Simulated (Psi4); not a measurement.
**B3LYP/def2-TZVPP (sweep point 4) run of C2H4B− (SMILES [BH3-]C#C)**

Aim: the vertical electron affinity of C2H4B− at B3LYP/def2-TZVPP (sweep point 4), from 2 runs. 

The calculation is run with Psi4 1.11.

### Step 1. Starting point

The species is C2H4B− (7 atoms), meant as a singlet with charge -1. SMILES: `[BH3-]C#C`. Geometry: relaxed at GFN2-xTB.

Bond lengths: B1–C2 1.574 Å, C2–C3 1.205 Å, B1–H4 1.231 Å, B1–H5 1.231 Å, B1–H6 1.231 Å, C3–H7 1.061 Å. Angles: B1–C2–C3 179.6°, C2–B1–H4 109.5°, C2–B1–H5 109.5°, C2–B1–H6 109.4°, C2–C3–H7 179.9°, H4–B1–H5 109.4°, H4–B1–H6 109.5°, H5–B1–H6 109.5°.

### Step 2. A single-point energy at B3LYP/def2-TZVPP (sweep point 4)

input.in reads:

```
memory 1600 MB

molecule system {
  -1 1
  B     -0.762590     0.586710    -0.252460
  C      0.441630    -0.346170     0.145280
  C      1.367110    -1.053930     0.452870
  H     -1.743190    -0.103170    -0.531940
  H     -0.449000     1.267510    -1.228590
  H     -1.037060     1.326040     0.692310
  H      2.183100    -1.676990     0.722530
  symmetry c1
}

set {
  basis def2-TZVPP
  puream true
  scf_type pk
  dft_radial_points 99
  dft_spherical_points 590
}

energy('b3lyp')
print_variables()
```

Command:

```console
$ psi4 -i input.in -o input.out -n 1
```

input.out:

```text
[...]
  Running in c1 symmetry.
[...]
  Nuclear repulsion =   51.234109945090509
[...]
  Multiplicity = 1
[...]
  Nalpha       = 11
  Nbeta        = 11
[...]
    Number of basis functions: 149
[...]
   @RKS iter   1:  -103.00707683134996   -4.55726e-01   5.86712e-03 DIIS/ADIIS
[...]
   @RKS iter   8:  -103.48715946426778   -7.08142e-08   5.59854e-07 DIIS
[...]
    Orbital Energies [Eh]
    ---------------------
    Doubly Occupied:
       1A     -9.959091     2A     -9.951612     3A     -6.470530
       4A     -0.540719     5A     -0.359451     6A     -0.300347
       7A     -0.146394     8A     -0.123624     9A     -0.123545
      10A     -0.057563    11A     -0.057555
[...]
  @RKS Final Energy:  -103.48715946426778
   => Energetics <=
    Nuclear Repulsion Energy =             51.2341099450905091
    One-Electron Energy =                -243.6052840719202095
    Two-Electron Energy =                 102.2910760820773248
    DFT Exchange-Correlation Energy =     -13.4070614195153901
    Empirical Dispersion Energy =           0.0000000000000000
    VV10 Nonlocal Energy =                  0.0000000000000000
    Total Energy =                       -103.4871594642677763
[...]
 Multipole Moments:
 ------------------------------------------------------------------------------------
     Multipole            Electronic (a.u.)      Nuclear  (a.u.)        Total (a.u.)
 ------------------------------------------------------------------------------------
 L = 1.  Multiply by 2.5417464519 to convert [e a0] to [Debye]
 Dipole X            :          2.3900540           -1.1312279            1.2588261
 Dipole Y            :         -1.8537881            0.8850202           -0.9687679
 Dipole Z            :          0.7895406           -0.3733886            0.4161520
 Magnitude           :                                                    1.6420526
[...]
```

Wall time 34 s (1 thread of Intel Xeon Platinum 8375C at 2.90GHz (Ice Lake), shared host); peak memory 1.2 GiB.

### Step 3. Doublet [C2H4B]2−

c2h4b.dat reads:

```
memory 1600 mb

molecule molecule1 {
  -2 2
  B     -0.762590     0.586710    -0.252460
  C      0.441630    -0.346170     0.145280
  C      1.367110    -1.053930     0.452870
  H     -1.743190    -0.103170    -0.531940
  H     -0.449000     1.267510    -1.228590
  H     -1.037060     1.326040     0.692310
  H      2.183100    -1.676990     0.722530
  symmetry c1
}

set basis def2-TZVPP
set reference uks
set puream true
set scf_type pk
set dft_radial_points 99
set dft_spherical_points 590
set maxiter 100

e_tot, wfn = energy('b3lyp', return_wfn=True)
print_variables()
```

Command:

```console
$ psi4 c2h4b.dat c2h4b.out -n 1
```

c2h4b.out:

```text
[...]
  Running in c1 symmetry.
[...]
  Nuclear repulsion =   51.234109945090509
[...]
  Multiplicity = 2
[...]
  Nalpha       = 12
  Nbeta        = 11
[...]
    Number of basis functions: 149
[...]
   @UKS iter   1:  -102.32392476750252    2.27426e-01   7.61796e-03 DIIS/ADIIS
[...]
   @UKS iter  14:  -103.23073652760888   -1.28967e-07   5.02139e-07 DIIS
[...]
   @S^2 Observed:                7.504641312E-01
[...]
    Orbital Energies [Eh]
    ---------------------
    Alpha Occupied:
       1A     -9.790279     2A     -9.776017     3A     -6.318865
       4A     -0.372686     5A     -0.189296     6A     -0.135900
       7A      0.007238     8A      0.030673     9A      0.030717
      10A      0.102275    11A      0.102317    12A      0.307698
    Alpha Virtual:
      13A      0.338613    14A      0.361583    15A      0.376678
      16A      0.376688    17A      0.395124    18A      0.395246
      19A      0.481225    20A      0.490476    21A      0.490735
      22A      0.559147    23A      0.578099    24A      0.578209
      25A      0.621929    26A      0.671275    27A      0.689338
[...]
  @UKS Final Energy:  -103.23073652760888
   => Energetics <=
    Nuclear Repulsion Energy =             51.2341099450905091
    One-Electron Energy =                -246.8978828309640789
    Two-Electron Energy =                 105.9553400867086737
    DFT Exchange-Correlation Energy =     -13.5223037284439691
    Empirical Dispersion Energy =           0.0000000000000000
    VV10 Nonlocal Energy =                  0.0000000000000000
    Total Energy =                       -103.2307365276088831
[...]
 Multipole Moments:
 ------------------------------------------------------------------------------------
     Multipole            Electronic (a.u.)      Nuclear  (a.u.)        Total (a.u.)
 ------------------------------------------------------------------------------------
 L = 1.  Multiply by 2.5417464519 to convert [e a0] to [Debye]
 Dipole X            :          1.1418480           -1.1312279            0.0106201
 Dipole Y            :         -0.9256123            0.8850202           -0.0405921
 Dipole Z            :          0.3721658           -0.3733886           -0.0012228
 Magnitude           :                                                    0.0419762
[...]
```

Run time: 77 s. Hardware: 1 thread of Intel Xeon Platinum 8375C at 2.90GHz (Ice Lake), shared host; peak memory 1.2 GiB.

### Step 4. What came out

At B3LYP/def2-TZVPP (sweep point 4):

| quantity | value |
| --- | --- |
| singlet C2H4B−: total energy | -103.48716 Eh |
| singlet C2H4B−: HOMO energy | -1.57 eV |
| singlet C2H4B−: LUMO energy | 5.71 eV |
| singlet C2H4B−: HOMO–LUMO gap (to an unbound level, set by the basis) | 7.27 eV |
| doublet [C2H4B]2−: total energy | -103.23074 Eh |
| doublet [C2H4B]2−: HOMO energy (highest over α and β) | 8.37 eV |
| doublet [C2H4B]2−: LUMO energy (lowest over α and β) | 9.21 eV |
| doublet [C2H4B]2−: ⟨S²⟩ | 0.750 |
| vertical electron affinity (to the doublet dianion) | -6.978 eV |

What this shows: The dianion lies 6.98 eV (673 kJ/mol) above the anion: the electron isn't bound at this level, and such a value depends on the basis. Without diffuse functions anions come out too high. The HOMO (doublet [C2H4B]2−) lies at positive energy, 8.37 eV; only total energies tell whether the electron is bound.
